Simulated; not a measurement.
# BClH3N: molecular dynamics

Purpose: to follow the molecule's vibrations and see whether its bonds hold. The start is relaxed first. Runs: 250 steps of 1 fs under a Nosé-Hoover thermostat at 500 K; 250 steps of 1 fs under a Langevin thermostat at 300 K. SMILES of the start: NBCl.

All numbers below are computed with an electronic-structure code (RKS PBE0-D4/def2-SVP).

### Step 1. Starting point

Bond lengths: B1–Cl2 1.860 Å, B1–H3 1.190 Å, B1–N4 1.550 Å, N4–H5 1.060 Å, N4–H6 1.060 Å. Angles: Cl2–B1–H3 120.0°, Cl2–B1–N4 120.0°, H3–B1–N4 120.0°, B1–N4–H5 120.0°, B1–N4–H6 120.0°, H5–N4–H6 120.0°.

As a file:

```xyz
6

B     0.0000    0.0000    0.0000
Cl    0.0000    0.0000    1.8600
H     1.0305    0.0000   -0.5950
N    -1.3423    0.0000   -0.7750
H    -2.0112   -0.8164   -0.6764
H    -1.5914    0.8164   -1.4036
```

### Step 2. Preparing the start

Input file input.yaml:

```yaml
crystal:
  periodic: [false, false, false]
  atoms:
    - { symbol: B, position_ang: [0.0, 0.0, 0.0] }
    - { symbol: Cl, position_ang: [0.0, 0.0, 1.86] }
    - { symbol: H, position_ang: [1.0305, 0.0, -0.595] }
    - { symbol: "N", position_ang: [-1.3423, 0.0, -0.775] }
    - { symbol: H, position_ang: [-2.0112, -0.8164, -0.6764] }
    - { symbol: H, position_ang: [-1.5914, 0.8164, -1.4036] }
basis:
  gaussian: { orbitals: def2-SVP }
hamiltonian:
  xc: pbe0
  dispersion: d4
relax:
  f_tol: 0.02
  max_steps: 40
```

On the command line:

```console
$ dft run input.yaml --threads 1 --pin off --max-ram 2048MiB --backend cpu --events-out ev --progress --plain --runs-dir out
```

Log (excerpt; [...] marks lines left out):

```text
Warning: RAYON_NUM_THREADS=1 ignored (pool sized by the plan → 1); use --threads N
[...]
Functional definition: PBE0
[...]
662 factors; integrals over basis functions are off by at most 3.6e-4 eV
[...]
mean field -14726.38932499 eV, -541.1848257880 hartree, gradient 5.9e-5 eV, S^2 0.000000; 0 other end points of the search recorded, 0 dependent functions left out
[...]
reference -14726.38934544 eV, -541.1848265396 hartree; 16, 16 occupied and 45, 45 virtual orbitals, 662 factors
relax step   1: F+E_penalty+E_count = -14726.45663912 eV  Δ(F+E_penalty+E_count) = +0.000e0 eV  max|allowed force component| = 3.672e0 eV/Å  Δτ_max = 0.0000 Å  (23 SCF iters, accepted)
[...]
relax step   6: F+E_penalty+E_count = -14727.88864541 eV  Δ(F+E_penalty+E_count) = -1.302e-3 eV  max|allowed force component| = 3.633e-2 eV/Å  Δτ_max = 0.0170 Å  (23 SCF iters, accepted)
[...]
relax step   7: F+E_penalty+E_count = -14727.88875621 eV  Δ(F+E_penalty+E_count) = -1.108e-4 eV  max|allowed force component| = 1.095e-2 eV/Å  Δτ_max = 0.0035 Å  (17 SCF iters, accepted)
662 factors; integrals over basis functions are off by at most 3.1e-4 eV
[...]
mean field -14727.81950274 eV, -541.2373838512 hartree, gradient 8.0e-5 eV, S^2 0.000000; 1 other end points of the search recorded, 0 dependent functions left out
[...]
reference -14727.81952274 eV, -541.2373845859 hartree; 16, 16 occupied and 45, 45 virtual orbitals, 662 factors
Total energy: -14727.88877620 eV, -541.2399296038 hartree
Atom 0 at    -0.075334     0.052872    -0.019049 Å, force    -0.001287     0.000514    -0.001786 eV/Å
Atom 1 at    -0.024955    -0.436752     1.682771 Å, force    -0.005144    -0.004440     0.010952 eV/Å
Atom 2 at     0.939773     0.428434    -0.546330 Å, force     0.004794     0.003919    -0.010321 eV/Å
Atom 3 at    -1.271698    -0.001572    -0.716995 Å, force     0.002287     0.000570     0.000827 eV/Å
Atom 4 at    -2.141100    -0.312348    -0.301713 Å, force     0.000145    -0.000230     0.000320 eV/Å
Atom 5 at    -1.341087     0.269365    -1.688684 Å, force    -0.000796    -0.000332     0.000009 eV/Å
Dipole moment:    -0.390539     0.043683    -0.436477 e Å
```

It took 13 s on 1 thread of Arm Neoverse V1, shared host; peak memory 0.12 GiB.

Relaxation path:

```csv
step,energy from step 1 (eV),largest force component (eV/Å)
1,0.0000,3.6724
2,-0.7401,1.7202
3,-1.1904,1.0329
4,-1.3727,0.6170
5,-1.4307,0.0899
6,-1.4320,0.0363
7,-1.4321,0.0110
```

Step 1 is the start.

After: Bond lengths: B1–Cl2 1.772 Å, B1–H3 1.204 Å, B1–N4 1.386 Å, N4–H5 1.012 Å, N4–H6 1.011 Å. Angles: Cl2–B1–H3 118.9°, Cl2–B1–N4 119.8°, H3–B1–N4 121.3°, B1–N4–H5 123.1°, B1–N4–H6 122.2°, H5–N4–H6 114.7°.

### Step 3. Run 1

250 steps of 1 fs under a Nosé-Hoover thermostat at 500 K, from the relaxed start.

Input file input.yaml:

```yaml
crystal:
  periodic: [false, false, false]
  atoms:
    - { symbol: B, position_ang: [-0.075334, 0.052872, -0.019049] }
    - { symbol: Cl, position_ang: [-0.024955, -0.436752, 1.682771] }
    - { symbol: H, position_ang: [0.939773, 0.428434, -0.54633] }
    - { symbol: "N", position_ang: [-1.271698, -0.001572, -0.716995] }
    - { symbol: H, position_ang: [-2.1411, -0.312348, -0.301713] }
    - { symbol: H, position_ang: [-1.341087, 0.269365, -1.688684] }
basis:
  gaussian: { orbitals: def2-SVP }
hamiltonian:
  xc: pbe0
  dispersion: d4
md:
  timestep: 1.0
  n_steps: 250
  ensemble: nvt_nose_hoover
  temperature: 500.0
  initial_velocities: maxwell_boltzmann
  seed: 442919
  nose_hoover: { tau: 100.0, chain_length: 1 }
```

On the command line:

```console
$ dft run input.yaml --threads 1 --pin off --max-ram 2048MiB --backend cpu --events-out ev --progress --plain --runs-dir out
```

Log (excerpt; [...] marks lines left out):

```text
Warning: RAYON_NUM_THREADS=1 ignored (pool sized by the plan → 1); use --threads N
[...]
[... 1 set-up line as earlier in the session ...]
[...]
658 factors; integrals over basis functions are off by at most 3.8e-4 eV
[...]
mean field -14727.81950568 eV, -541.2373839590 hartree, gradient 1.4e-5 eV, S^2 0.000000; 0 other end points of the search recorded, 0 dependent functions left out
[...]
reference -14727.81952561 eV, -541.2373846914 hartree; 16, 16 occupied and 45, 45 virtual orbitals, 658 factors
md step     0: t =     0.00 fs  T =   500.0 K  F+E_penalty+E_count = -14727.88875914 eV  E_kin = 0.258520 eV  conserved = -14727.63023914 eV  (22 SCF iters)
[...]
md step    18: t =    18.00 fs  T =   316.1 K  F+E_penalty+E_count = -14727.79197353 eV  E_kin = 0.163429 eV  conserved = -14727.62983374 eV  (23 SCF iters, 3 dispersion substeps)
[...]
md step    36: t =    36.00 fs  T =   233.9 K  F+E_penalty+E_count = -14727.74230063 eV  E_kin = 0.120941 eV  conserved = -14727.62954350 eV  (24 SCF iters, 3 dispersion substeps)
[...]
md step    54: t =    54.00 fs  T =   300.8 K  F+E_penalty+E_count = -14727.76655687 eV  E_kin = 0.155526 eV  conserved = -14727.62959561 eV  (22 SCF iters, 3 dispersion substeps)
[...]
md step    70: t =    70.00 fs  T =   307.9 K  F+E_penalty+E_count = -14727.75311171 eV  E_kin = 0.159196 eV  conserved = -14727.62704016 eV  (22 SCF iters, 3 dispersion substeps)
md step    71: t =    71.00 fs  T =   341.4 K  F+E_penalty+E_count = -14727.77061671 eV  E_kin = 0.176508 eV  conserved = -14727.62835735 eV  (23 SCF iters, 3 dispersion substeps)
```

### Step 4. The log goes on: dynamics from the start

Output, continued (excerpt; [...] marks lines left out):

```text
md step    72: t =    72.00 fs  T =   369.2 K  F+E_penalty+E_count = -14727.78510838 eV  E_kin = 0.190913 eV  conserved = -14727.62968717 eV  (23 SCF iters, 3 dispersion substeps)
[...]
md step    94: t =    94.00 fs  T =   520.6 K  F+E_penalty+E_count = -14727.83733297 eV  E_kin = 0.269172 eV  conserved = -14727.62936509 eV  (25 SCF iters, 3 dispersion substeps)
[...]
md step   116: t =   116.00 fs  T =   527.1 K  F+E_penalty+E_count = -14727.80466407 eV  E_kin = 0.272528 eV  conserved = -14727.62778235 eV  (24 SCF iters, 3 dispersion substeps)
[...]
md step   138: t =   138.00 fs  T =   371.2 K  F+E_penalty+E_count = -14727.67811157 eV  E_kin = 0.191906 eV  conserved = -14727.62553159 eV  (22 SCF iters, 3 dispersion substeps)
[...]
md step   160: t =   160.00 fs  T =   417.8 K  F+E_penalty+E_count = -14727.64652026 eV  E_kin = 0.216029 eV  conserved = -14727.62504611 eV  (24 SCF iters, 3 dispersion substeps)
md step   161: t =   161.00 fs  T =   480.2 K  F+E_penalty+E_count = -14727.67664747 eV  E_kin = 0.248296 eV  conserved = -14727.62579190 eV  (25 SCF iters, 3 dispersion substeps)
md step   162: t =   162.00 fs  T =   575.4 K  F+E_penalty+E_count = -14727.72497892 eV  E_kin = 0.297482 eV  conserved = -14727.62833066 eV  (23 SCF iters, 3 dispersion substeps)
```

### Step 5. The log goes on: dynamics from the start

Output, continued (excerpt; [...] marks lines left out):

```text
md step   163: t =   163.00 fs  T =   635.7 K  F+E_penalty+E_count = -14727.75318850 eV  E_kin = 0.328675 eV  conserved = -14727.62923161 eV  (22 SCF iters, 3 dispersion substeps)
[...]
md step   181: t =   181.00 fs  T =   411.8 K  F+E_penalty+E_count = -14727.58874485 eV  E_kin = 0.212895 eV  conserved = -14727.62847653 eV  (25 SCF iters, 3 dispersion substeps)
[...]
md step   199: t =   199.00 fs  T =   189.7 K  F+E_penalty+E_count = -14727.40085393 eV  E_kin = 0.098068 eV  conserved = -14727.62732197 eV  (22 SCF iters, 3 dispersion substeps)
[...]
md step   217: t =   217.00 fs  T =   567.4 K  F+E_penalty+E_count = -14727.52796111 eV  E_kin = 0.293362 eV  conserved = -14727.62731820 eV  (26 SCF iters, 3 dispersion substeps)
[...]
md step   249: t =   249.00 fs  T =   795.0 K  F+E_penalty+E_count = -14727.53421135 eV  E_kin = 0.411025 eV  conserved = -14727.62835338 eV  (24 SCF iters, 3 dispersion substeps)
[...]
md step   250: t =   250.00 fs  T =   808.0 K  F+E_penalty+E_count = -14727.53414305 eV  E_kin = 0.417781 eV  conserved = -14727.62550058 eV  (24 SCF iters, 3 dispersion substeps)
Total energy: -14727.53416344 eV, -541.2268978253 hartree
Atom 0 at    -0.102751     0.070744     0.056250 Å, force    -0.085625    -0.313082    -1.513134 eV/Å
Atom 1 at    -0.021202    -0.432339     1.650599 Å, force    -0.005305    -0.711310     2.841700 eV/Å
Atom 2 at     0.954543     0.317673    -0.447404 Å, force    -0.025721     0.489319    -0.413728 eV/Å
Atom 3 at    -1.268020    -0.017642    -0.682755 Å, force    -1.041724     0.504502    -2.397931 eV/Å
Atom 4 at    -2.249886    -0.348105    -0.576987 Å, force     1.401315     0.352196     0.674278 eV/Å
Atom 5 at    -1.136162     0.292313    -1.664203 Å, force    -0.242939    -0.321623     0.808816 eV/Å
Dipole moment:    -0.374605     0.032033    -0.416277 e Å
```

Run time: 5.7 min. Hardware: 1 thread of Arm Neoverse V1, shared host; peak memory 0.11 GiB.

### Step 6. Frames and traces

The trajectory, every 18 steps (energies from step 0):

```csv
time (fs),T (K),potential energy change (meV/atom),conserved energy change (meV/atom)
0.0,500,0.0,0.00
18.0,316,16.1,0.07
36.0,234,24.4,0.12
54.0,301,20.4,0.11
72.0,369,17.3,0.09
90.0,438,14.3,0.14
108.0,201,39.3,0.25
126.0,247,41.6,0.30
144.0,438,31.2,0.30
162.0,575,27.3,0.32
180.0,346,55.6,0.57
198.0,234,77.6,0.80
216.0,566,60.2,0.96
234.0,557,70.9,1.23
250.0,808,59.1,0.79
```

time (fs), T (K) and a bar:
```
      0.0        500 ################
     11.0         56 
     22.0        365 ###########
     33.0        219 ######
     43.0        224 ######
     54.0        301 #########
     65.0        277 ########
     76.0        300 #########
     87.0        256 #######
     98.0        384 ############
    109.0        241 #######
    120.0        422 ##############
    130.0        301 #########
    141.0        379 ############
    152.0        383 ############
    163.0        636 #####################
    174.0        239 #######
    185.0        652 ######################
    196.0        429 ##############
    207.0        782 ###########################
    217.0        567 ###################
    228.0        601 ####################
    239.0        869 ##############################
    250.0        808 ############################
```

Maxima of the velocity power spectrum (cm⁻¹, relative height; resolution about 270 cm⁻¹): 700 (100), 1100 (31).

### Step 7. Snapshots as a file

Positions (Å) and forces (eV/Å):

```xyz
6
time_fs=31.0 T=270 dE=0.1258
B    -0.072    0.094   -0.068    0.081   -0.937    0.875
Cl   -0.021   -0.446    1.711   -0.102    0.481   -1.425
H     0.991    0.341   -0.592   -0.250    0.318    0.101
N    -1.283   -0.001   -0.748    0.485    0.209    0.330
H    -2.079   -0.398   -0.275   -0.387    0.050    0.081
H    -1.460    0.321   -1.692    0.172   -0.120    0.038
6
time_fs=62.0 T=293 dE=0.1338
B    -0.099    0.089    0.035    0.295   -0.533   -1.013
Cl   -0.022   -0.437    1.660   -0.072   -0.314    1.694
H     0.959    0.332   -0.483   -0.098    0.424   -0.220
N    -1.263   -0.024   -0.700   -0.877    0.464   -0.927
H    -2.208   -0.291   -0.389    0.868    0.178    0.037
H    -1.242    0.286   -1.676   -0.116   -0.220    0.429
6
time_fs=94.0 T=521 dE=0.0514
B    -0.064    0.065   -0.025   -0.488    0.151    0.267
Cl   -0.025   -0.439    1.683   -0.031   -0.134   -0.114
H     0.982    0.519   -0.445   -0.422   -0.086   -0.256
N    -1.285   -0.006   -0.717    1.388    0.311   -0.243
H    -2.106   -0.456   -0.364   -0.435   -0.150    0.329
H    -1.366    0.332   -1.668   -0.012   -0.091    0.017
6
time_fs=125.0 T=226 dE=0.2606
B    -0.058    0.098   -0.083   -1.055   -0.189    1.604
Cl   -0.020   -0.451    1.714   -0.137    0.473   -1.577
H     0.953    0.639   -0.426    0.079   -0.264   -0.518
N    -1.289   -0.013   -0.756   -0.325   -0.064    0.294
H    -2.164   -0.198   -0.223    1.071   -0.110   -0.572
H    -1.464    0.122   -1.761    0.367    0.154    0.769
6
time_fs=156.0 T=313 dE=0.2872
B    -0.081   -0.002    0.015   -0.048    1.308   -0.490
Cl   -0.024   -0.423    1.658   -0.020   -0.954    2.051
H     0.934    0.568   -0.339   -0.312   -0.350   -0.664
N    -1.277   -0.004   -0.686    1.836    0.431   -0.811
H    -2.161   -0.387   -0.508   -1.288   -0.731    0.799
H    -1.196    0.335   -1.620   -0.168    0.295   -0.886
6
time_fs=188.0 T=759 dE=0.1518
B    -0.057    0.093   -0.049   -0.830   -1.006    1.231
Cl   -0.026   -0.442    1.689   -0.060    0.339   -0.543
H     1.024    0.372   -0.472   -0.088    0.256   -0.519
N    -1.285   -0.013   -0.713   -0.406    0.311   -1.066
H    -2.205   -0.274   -0.285    1.464    0.313   -0.468
H    -1.333    0.187   -1.738   -0.081   -0.212    1.365
6
time_fs=219.0 T=466 dE=0.4240
B    -0.045    0.114   -0.091   -1.214   -1.826    0.771
Cl   -0.019   -0.448    1.726   -0.076    0.691   -1.906
H     1.069    0.230   -0.597   -0.735    0.566    0.127
N    -1.307   -0.009   -0.766    2.786    0.781    0.843
H    -2.114   -0.396   -0.360   -1.099   -0.502    1.153
H    -1.542    0.384   -1.649    0.338    0.290   -0.989
6
time_fs=250.0 T=808 dE=0.3546
B    -0.103    0.071    0.056   -0.086   -0.313   -1.513
Cl   -0.021   -0.432    1.651   -0.005   -0.711    2.842
H     0.955    0.318   -0.447   -0.026    0.489   -0.414
N    -1.268   -0.018   -0.683   -1.042    0.504   -2.398
H    -2.250   -0.348   -0.577    1.401    0.352    0.674
H    -1.136    0.292   -1.664   -0.243   -0.322    0.809
```

On run 1: Against a set 500 K the second half averages 522 K with a spread of 202 K. The conserved energy strays from its start by at most 1.69 meV/atom, 4.8 % of the mean kinetic energy, fair for a step of 1 fs. The bonding pattern survives the run.

(Continued in part 2 of 2.)
